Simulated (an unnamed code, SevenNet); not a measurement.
Litharge SnO: volume per atom by level of theory

No measured value is used here.

| level (code) | value (Å³/atom) |
|---|---|
| SevenNet-0 | 20.88 |
| LDA (unnamed code) | 16.52 |
| PBE (unnamed code) | 18.97 |
| RPBE (unnamed code) | 22.04 |
| PBEsol-D3(BJ) (unnamed code) | 16.23 |
| r²SCAN-D4 (unnamed code) | 17.36 |
| r²SCAN+rVV10 (unnamed code) | 17.14 |
| PBE0-D4 (unnamed code) | 16.78 |

SevenNet-0: the cell is stretched across the layers (c = 5.61 Å, against 5.07 Å with PBE), at nearly the same a. LDA: LDA has no dispersion term either, though it tends to give short spacings of layers, chains or molecules. PBE, RPBE: for a layered or molecular solid the relaxed cell lies over 5 % above the published volume, where the minimum can be shallow. PBE, RPBE: the cell comes from a level without a dispersion term, which matters for the spacing of layers, chains or molecules. PBE0-D4: a distance lies near a switch of the dispersion term, which can move the cell. Cutoffs and k meshes differ between the levels. The unnamed code's density-functional and Hartree–Fock values are scalar-relativistic unless marked +SOC, with PAW data made under PBE.

Machine-learned potentials (SevenNet-0) are trained on DFT data: a solid inside that data is no test of them.

The unnamed code is a program for electronic structure.
